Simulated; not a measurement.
Compare A (`C#CCCCl`) with its isomer B (`CC1(Cl)C=C1`).

Calculated with an electronic-structure code (gas phase, PBE0-D4/def2-TZVP geometries, no zero-point term in ΔE). CCSD(T)/CBS is the MP2 limit (def2-TZVPP, def2-QZVPP) plus CCSD(T) − MP2 in def2-TZVPP, frozen cores. Functionals use def2-TZVPP. B3LYP here is the variant with VWN-RPA as its local correlation; programs differ in this. Each species was taken in one conformer, which may not be the lowest.

Task: Which is lower in electronic energy at CCSD(T)/CBS, and by how much? (Best estimate.)

Result: Computed: A, by 14.5 kcal/mol.

Task: Give E(B) − E(A) in kcal/mol with CCSD/def2-TZVPP, B2PLYP, B3LYP, r2SCAN-D4, HF/def2-TZVPP, ωB97M-V, MP2/def2-TZVPP. (An estimate is asked.)

Result: Computed: CCSD/def2-TZVPP 15.9, B2PLYP 15.4, B3LYP 14.7, r2SCAN-D4 9.9, HF/def2-TZVPP 19.5, ωB97M-V 12.4, MP2/def2-TZVPP 14.2. None reverses the order clearly.

Largest T1 diagnostic: 0.010.

In def2-TZVPP, CCSD(T) changes the Hartree–Fock value by −4.4 kcal/mol (the triples alone add −0.8 kcal/mol) and MP2 changes it by −5.3 kcal/mol. The D4 term adds −1.0 kcal/mol with B3LYP and −0.5 kcal/mol with PBE0; it sums over pairs of atoms, weighted by their polarisabilities, and B3LYP, whose exchange is more repulsive, gets the larger term.

Wall times of runs on species here (10 atoms): PBE0-D4/def2-TZVPP single point (2 runs), 2.5 to 3 s each; B97M-V/def2-TZVPP single point, 6 s; MP2/def2-QZVPP single point (2 runs), 20 to 25 s each; PBE0-D4/def2-TZVP vibrational analysis, 2.4 min. They ran on 4 threads of Arm Neoverse V1 or virtual AMD Turin. The hosts were shared, and the program was a development build.
